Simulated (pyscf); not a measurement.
**1,1-elimination: H₃C–Sn(Cl)(Cl)–Cl -> H₃C–Cl + Cl–Sn:–Cl [singlet]**

Gas phase, singlet surface, charge 0. Bonds broken: C1–Sn2, Sn2–Cl3. Bonds formed: C1–Cl3. Single points on ωB97X-D3(BJ)/def2-SVP structures (PySCF, gas phase).

Transition state (Å):

```xyz
8

C     -0.9646     0.5043     1.5426
Sn     0.7414    -0.6675    -0.2786
Cl     0.6033    -1.3638     2.1367
Cl     0.3841    -2.7840    -1.2777
Cl     3.0872    -0.3948    -0.4442
H     -1.7223     0.3306     0.7768
H     -0.3647     1.4118     1.4474
H     -1.2168     0.1886     2.5524
```

One imaginary mode, 513i cm⁻¹; descent along it reached the two sides named, in the forms told below.

| bond | change | reactant side (Å) | saddle | product side |
|---|---|---|---|---|
| C1–Sn2 | breaks | 2.114 | 2.8 | 3.7 |
| Sn2–Cl3 | breaks | 2.320 | 2.517 | 3.0 |
| C1–Cl3 | forms | 3.7 | 2.510 | 1.787 |

Electronic energies relative to the reactant's lowest minimum found (kcal/mol):

```tsv
level	barrier	reaction energy	reverse barrier
ωB97X-D3(BJ)/def2-TZVP	78.8	+32.7	46.1
PBE/def2-TZVP	57.9	+20.2	37.7
r²SCAN/def2-TZVP	64.9	+27.0	37.8
B3LYP-D3(BJ)/def2-TZVP	62.4	+21.8	40.6
PBE0-D3(BJ)/def2-TZVP	69.5	+27.0	42.5
M06-2X/def2-TZVP	77.5	+30.4	47.1
ωB97M-D3(BJ)/def2-TZVP	74.1	+25.3	48.8
HF/def2-TZVP	86.0	+25.2	60.8
```

With ωB97M-D3(BJ)/def2-TZVP energies and thermal terms (ideal gas, 1 atm, RRHO with modes under 100 cm⁻¹ raised to 100, one conformer, R ln 2 for chiral ones without a mode under 150 cm⁻¹), in kcal/mol:

```tsv
T (K)	ΔH‡	ΔG‡	ΔH	ΔG
298	73.2	72.6	+25.0	+14.2
600	72.9	72.0	+23.6	+3.8
900	72.4	71.7	+22.2	-5.7
1200	71.9	71.6	+20.9	-14.9
```

On the product side the descent ends in a bound adduct, 8.2 kcal/mol under the separated species and 54.3 kcal/mol under the saddle at ωB97X-D3(BJ)/def2-TZVP. This is the saddle that the search found; another between the same sides may lie lower. The saddle's closed-shell solution is unstable to symmetry breaking, and no broken-symmetry solution is given here, so treat the barriers with care; the reactant and the separated products are stable. Elements past Kr carry the def2 core potentials, without spin-orbit coupling.
